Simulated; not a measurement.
Start from `FC(Cl)(Cl)Cl` and change one atom or group to get `ClCC(Cl)(Cl)Cl`.

PBE0-D4/def2-TZVP geometries, multiplicity 1.

| property | `FC(Cl)(Cl)Cl` |
| --- | --- |
| HOMO–LUMO gap (PBE0/def2-TZVPP) / eV | 7.96 |
| HOMO energy (B3LYP/def2-TZVPP) / eV | -8.83 |
| HOMO–LUMO gap (PBE/def2-TZVPP) / eV | 5.41 |
| HOMO energy (PBE/def2-TZVPP) / eV | -7.64 |
| LUMO energy (PBE/def2-TZVPP) / eV | -2.23 |
| LUMO energy (ωB97M-V/def2-TZVPP) / eV | 1.13 |

Problem. What does the change do to each property? (Estimate.)

Solution. Computed: 
| property | `ClCC(Cl)(Cl)Cl` | shift |
| --- | --- | --- |
| HOMO–LUMO gap (PBE0/def2-TZVPP) / eV | 7.99 | 0.03 |
| HOMO energy (B3LYP/def2-TZVPP) / eV | -8.54 | 0.29 |
| HOMO–LUMO gap (PBE/def2-TZVPP) / eV | 5.44 | 0.03 |
| HOMO energy (PBE/def2-TZVPP) / eV | -7.38 | 0.26 |
| LUMO energy (PBE/def2-TZVPP) / eV | -1.94 | 0.29 |
| LUMO energy (ωB97M-V/def2-TZVPP) / eV | 1.43 | 0.30 |

The zero-point energy changes by 71.8 kJ/mol with +9 modes.

B3LYP here is the variant with VWN-RPA as its local correlation; programs differ in this.

Positive LUMOs are unbound, so they and the gaps depend on the basis.

Wall times of runs on species here (5 to 8 atoms): PBE0-D4/def2-TZVPP single point (2 runs), 2.1 to 5 s each; PBE0-D4/def2-TZVP vibrational analysis (2 runs), 34 s to 3.3 min each. They ran on 4 threads of Arm Neoverse V1. The hosts were shared, so the times are rough. The program was a development build.
